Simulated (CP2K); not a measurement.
# GFN1-xTB run of C3H6ClF (SMILES CC(F)CCl), part 2 of 2

CP2K 2026.2. The steps go on from the part before.

## 3. The distorted shape at the same level

molecule.xyz reads:

```xyz
11

C     -1.228029    -0.368661     0.441562
C      0.128561     0.309039     0.376522
F      1.246050    -0.630730     1.171690
C      0.642171     0.492369    -1.048778
Cl    -0.362629     1.673609    -1.911998
H     -1.517159    -0.515751     1.478742
H     -1.184729    -1.337011    -0.051398
H     -1.969689     0.252509    -0.051618
H      0.117111     1.271219     0.904642
H      1.665281     0.869239    -1.037418
H      0.600581    -0.449541    -1.597238
```

mol.inp reads:

```
&GLOBAL
    PROJECT mol
    RUN_TYPE ENERGY_FORCE
    PRINT_LEVEL MEDIUM
&END

&FORCE_EVAL
    METHOD QS
    &DFT
        &QS
            METHOD XTB
            EPS_DEFAULT 1.0E-10
            &XTB
                GFN_TYPE 1
                CHECK_ATOMIC_CHARGES F
            &END
        &END
        &POISSON
            PERIODIC NONE
            POISSON_SOLVER ANALYTIC
        &END
        &SCF
            SCF_GUESS ATOMIC
            EPS_SCF 1.0E-07
            MAX_SCF 40
            &OT
                MINIMIZER DIIS
                PRECONDITIONER FULL_SINGLE_INVERSE
            &END
            &OUTER_SCF
                EPS_SCF 1.0E-07
                MAX_SCF 5
            &END
        &END
        &PRINT
            &MOMENTS
                PERIODIC F
                REFERENCE COM
                MAX_MOMENT 1
            &END
            &MO_CUBES
                NLUMO 5
                NHOMO -1
                WRITE_CUBE F
            &END
            &HIRSHFELD OFF
            &END
        &END
    &END
    &SUBSYS
        &CELL
            ABC 15.6 15 15.4
            PERIODIC NONE
        &END
        &TOPOLOGY
            COORD_FILE_NAME molecule.xyz
            COORD_FILE_FORMAT XYZ
            &CENTER_COORDINATES
            &END
        &END
    &END
    &PRINT
        &FORCES ON
        &END
    &END
&END
```

Started as:

```console
OMP_NUM_THREADS=1 cp2k.psmp -i mol.inp -o mol.out
```

The program printed:

```text
CP2K| version string:                                       CP2K version 2026.2
 CP2K| Input file name                                                   mol.inp

 GLOBAL| Basis set file name                                           BASIS_SET
 GLOBAL| Potential file name                                           POTENTIAL
 GLOBAL| Coordinate file name                                       molecule.xyz
 GLOBAL| Method name                                                        CP2K
 GLOBAL| Project name                                                        mol
 GLOBAL| Run type                                                   ENERGY_FORCE
 GLOBAL| FFT library                                                       FFTW3
 GLOBAL| Diagonalization library                                       ScaLAPACK
 GLOBAL| Global print level                                               MEDIUM
 GLOBAL| Total number of message passing processes                             1
 GLOBAL| Number of threads for this process                                    1
 GLOBAL| CPU model name                          AMD EPYC 9R45 96-Core Processor

 CELL| Volume [angstrom^3]:                                          3603.600000
 CELL| Vector a [angstrom]:      15.600     0.000     0.000   |a| =    15.600000
 CELL| Vector b [angstrom]:       0.000    15.000     0.000   |b| =    15.000000
 CELL| Vector c [angstrom]:       0.000     0.000    15.400   |c| =    15.400000
 CELL| Angle (b,c), alpha [degree]:                                    90.000000
 CELL| Angle (a,c), beta  [degree]:                                    90.000000
 CELL| Angle (a,b), gamma [degree]:                                    90.000000
 CELL| Numerically orthorhombic:                                             YES
 CELL| Periodicity                                                          NONE

 GENERATE|  Preliminary Number of Bonds generated:                             0
 GENERATE|  Achieved consistency in connectivity generation.

 xTB| Parameter file                                             xTB1_parameters
 xTB| Basis expansion STO-NG                                                   6
 xTB| Basis expansion STO-NG for Hydrogen                                      4
 xTB| Repulsive pair potential accuracy                               0.1000E-09
 xTB| Repulsive enhancement factor                                      0.000000
 xTB| Halogen interaction potential                                            T
 xTB| Halogen interaction potential cutoff radius                         20.000
 xTB| Nonbonded interactions                                                   F
 xTB| vdW potential type:                                              DFTD3(BJ)
 xTB| D3 Dispersion: Parameter                                         dftd3.dat
 xTB| Huckel constants ks kp kd                        1.850     2.250     2.000
 xTB| Huckel constants ksp k2sh                                  2.080     2.850
 xTB| Mataga-Nishimoto exponent                                            2.000
 xTB| Repulsion potential exponent                                         1.500
 xTB| Coordination number scaling kcn(s) kcn(p) kc     0.006    -0.003    -0.005
 xTB| Electronegativity scaling                                           -0.007
 xTB| Halogen potential scaling kxr kx2                          1.300     0.440
 xTB| SCC mixer:                                                       AUTO
 xTB| tblite accuracy:                                                 1.000E+00
 xTB| tblite SCC mixer damping:                                            0.400
 xTB| tblite SCC mixer iterations:                                           250
 xTB| tblite SCC mixer memory:                                               250
 xTB| tblite SCC mixer solver:                                         GVD
 xTB| tblite SCC mixer omega0:                                         1.000E-02
 xTB| tblite SCC mixer min weight:                                     1.000E+00
 xTB| tblite SCC mixer max weight:                                     1.000E+05
 xTB| tblite SCC mixer weight factor:                                  1.000E-02

 vdW POTENTIAL|                                                   Pair Potential
 vdW POTENTIAL|          DFT-D3 (Version 3.1)
 vdW POTENTIAL|          Potential Form: S. Grimme et al, JCP 132: 154104 (2010)
 vdW POTENTIAL|          BJ Damping: S. Grimme et al, JCC 32: 1456 (2011)
 vdW POTENTIAL|          Cutoff Radius [Bohr]:                             15.00
 vdW POTENTIAL|          s6 Scaling Factor:                               1.0000
 vdW POTENTIAL|          a1 Damping Factor:                               0.6300
 vdW POTENTIAL|          s8 Scaling Factor:                               2.4000
 vdW POTENTIAL|          a2 Damping Factor:                               5.0000
 vdW POTENTIAL|          Cutoff for CN calculation:                   0.1000E-05

 ATOMIC KIND INFORMATION

  1. Atomic kind: C                                     Number of atoms:       3

     Orbital Basis Set                                             Carbon_STO-6G

       Number of orbital shell sets:                                           2
       Number of orbital shells:                                               2
       Number of primitive Cartesian functions:                               12
       Number of Cartesian basis functions:                                    4
       Number of spherical basis functions:                                    4
       Norm type:                                                              2

[... 115 lines left out ...]
 SCF WAVEFUNCTION OPTIMIZATION

  ----------------------------------- OT ---------------------------------------
  Minimizer      : DIIS                : direct inversion
                                         in the iterative subspace
                                         using   7 DIIS vectors
                                         safer DIIS on
  Preconditioner : FULL_SINGLE_INVERSE : inversion of
                                         H + eS - 2*(Sc)(c^T*H*c+const)(Sc)^T
  Precond_solver : DEFAULT
  stepsize       :    0.08000000                  energy_gap     :    0.08000000
  eps_taylor     :   0.10000E-15                  max_taylor     :             4
  ----------------------------------- OT ---------------------------------------

  Step     Update method      Time    Convergence         Total energy    Change
  ------------------------------------------------------------------------------
     1 OT DIIS     0.80E-01    0.0     0.09059988       -18.8597087587 -1.89E+01
     2 OT DIIS     0.80E-01    0.0     0.16183425       -18.7385642249  1.21E-01
     3 OT DIIS     0.80E-01    0.0     0.02381583       -18.9418824681 -2.03E-01
[... 13 lines of this table left out ...]
    17 OT DIIS     0.80E-01    0.0     0.00000006       -18.9503858824 -1.46E-12

  *** SCF run converged in    17 steps ***

  Core Hamiltonian energy:                                    -19.11427319808221
  Repulsive potential energy:                                   0.13227602235668
  Electronic energy:                                            0.03710802124265
  DFTB3 3rd order energy:                                      -0.00199618767031
  Dispersion energy:                                           -0.00350054028097
  Correction for halogen bonding:                               0.00000000000000

  Total energy:                                               -18.95038588243415

  outer SCF iter =    1 RMS gradient =   0.61E-07 energy =        -18.9503858824
  outer SCF loop converged in   1 iterations or   17 steps

 MULLIKEN POPULATION ANALYSIS

  # Atom   Element   Kind        Atomic population                    Net charge
       1     C          1                 4.093514                     -0.093514
       2     C          1                 3.805646                      0.194354
       4     C          1                 3.944635                      0.055365
[... 7 lines of this table left out ...]
      11     H          4                 0.950459                      0.049541
 # Total charge                          32.000000                      0.000000

 TB_DIPOLE| Dipole type                                             non-periodic
 TB_DIPOLE| Ref. Point [Bohr]      15.08655817      14.88541659      14.00779716
 TB_DIPOLE| Moment [a.u.]          -0.61091968       0.23365567      -0.36779723
 TB_DIPOLE| Moment [Debye]         -1.55280280       0.59389341      -0.93484723
 TB_DIPOLE| Derivative [a.u.]       0.00000000       0.00000000       0.00000000

 -------------------------------------------------------------------------------
 ----                             MULTIGRID INFO                            ----
 -------------------------------------------------------------------------------
 total grid count     :          3422              cutoff [a.u.]            1.00

 PW_GRID| Information for grid number                                          2
 PW_GRID| Cutoff [a.u.]                                                      1.0
 PW_GRID| spherical cutoff:                                                   NO
 PW_GRID|   Bounds   1             -7       7                Points:          15
 PW_GRID|   Bounds   2             -7       7                Points:          15
 PW_GRID|   Bounds   3             -7       7                Points:          15
 PW_GRID| Volume element (a.u.^3)   7.205         Volume (a.u.^3)     24318.2985
 PW_GRID| Grid span                                                    FULLSPACE

 POISSON| Solver                                                        ANALYTIC
 POISSON| Periodicity                                                       NONE

  Eigenvalues of the occupied subspace spin            1
 ---------------------------------------------
      -0.92507091     -0.78607282     -0.68912972     -0.66497617
      -0.63182625     -0.59010435     -0.57703514     -0.56555762
      -0.54602802     -0.53016226     -0.52400476     -0.51979998
      -0.49384184     -0.48890210     -0.46968362     -0.46837915
 Fermi Energy [eV] :  -12.745245

 ENERGY| Total FORCE_EVAL ( QS ) energy [hartree]            -18.950385882434265

 FORCES| Atomic forces [hartree/bohr]
 FORCES|   Atom     x               y               z               |f|
 FORCES|      1  1.56203855E-02 -5.26843254E-03  6.59465360E-03   1.77550635E-02
 FORCES|      2  3.10312692E-02 -2.72348182E-02  1.74036610E-02   4.48058300E-02
 FORCES|      3 -5.79703927E-02  4.80198659E-02 -4.17355408E-02   8.60716523E-02
[... 8 lines of this table left out ...]
 FORCES| Sum    -1.44198889E-16  1.09368894E-16  1.07336015E-17
 FORCES| Total atomic force                                       1.81301089E-16

 MEMORY| Estimated peak process memory [MiB]                                 204

 -------------------------------------------------------------------------------
 ----                             MULTIGRID INFO                            ----
 -------------------------------------------------------------------------------
 total grid count     :         12879              cutoff [a.u.]            1.00

 -------------------------------------------------------------------------------
 -                                                                             -
 -                                T I M I N G                                  -
 -                                                                             -
 -------------------------------------------------------------------------------
 SUBROUTINE                       CALLS  ASD         SELF TIME        TOTAL TIME
                                MAXIMUM       AVERAGE  MAXIMUM  AVERAGE  MAXIMUM
 CP2K                                 1  1.0    0.007    0.007    0.214    0.214
 qs_forces                            1  2.0    0.000    0.000    0.147    0.147
 qs_energies                          1  3.0    0.000    0.000    0.145    0.145
 scf_env_do_scf                       1  4.0    0.000    0.000    0.130    0.130
 scf_env_do_scf_inner_loop           17  5.0    0.001    0.001    0.120    0.120
 qs_scf_new_mos                      17  6.0    0.000    0.000    0.109    0.109
 qs_scf_loop_do_ot                   17  7.0    0.000    0.000    0.109    0.109
 ot_scf_mini                         17  8.0    0.000    0.000    0.104    0.104
 dbcsr_multiply_generic             381 11.0    0.006    0.006    0.093    0.093
 ot_mini                             17  9.0    0.000    0.000    0.065    0.065
 qs_init_subsys                       1  2.0    0.002    0.002    0.058    0.058
 qs_ot_get_derivative                17 10.0    0.000    0.000    0.054    0.054
 qs_dispersion_pairpot_init           1  3.0    0.048    0.048    0.048    0.048
 make_m2s                           762 12.0    0.003    0.003    0.046    0.046
 qs_ot_get_derivative_diag           15 11.0    0.000    0.000    0.037    0.037
 -------------------------------------------------------------------------------

 -------------------------------------------------------------------------------
```

It took 1.1 s on 1 thread of AMD EPYC 9R45 (Zen 5), shared host; peak memory 0.2 GiB.

## 4. Results

This closing draws on all 2 parts.

Level: GFN1-xTB.

```
                                                         quantity         value
                                        first shape: total energy  -18.98059 Eh
           first shape: dipole moment (from atomic charges alone)        0.87 D
                                         first shape: HOMO energy     -12.57 eV
                                   first shape: dispersion energy  -9.24 kJ/mol
                            first shape: largest force on an atom    0.327 eV/Å
                                    distorted shape: total energy  -18.95039 Eh
       distorted shape: dipole moment (from atomic charges alone)        1.91 D
                                     distorted shape: HOMO energy     -12.75 eV
                               distorted shape: dispersion energy  -9.19 kJ/mol
                        distorted shape: largest force on an atom    4.426 eV/Å
energy change with the C2–F3 bond stretched from 1.385 to 1.663 Å      0.822 eV
```

With the C2–F3 bond stretched from 1.385 to 1.663 Å the energy rises by 0.82 eV (79.3 kJ/mol). The first shape isn't relaxed at this level, so the change isn't measured from a minimum. The largest force (first shape) is 0.33 eV/Å: the shape isn't a stationary point for this species at this level. The dipole (first shape) comes from point charges on the atoms alone, without atomic dipoles, so it is partial. The dipole (distorted shape) comes from point charges on the atoms alone, without atomic dipoles, so it is partial.
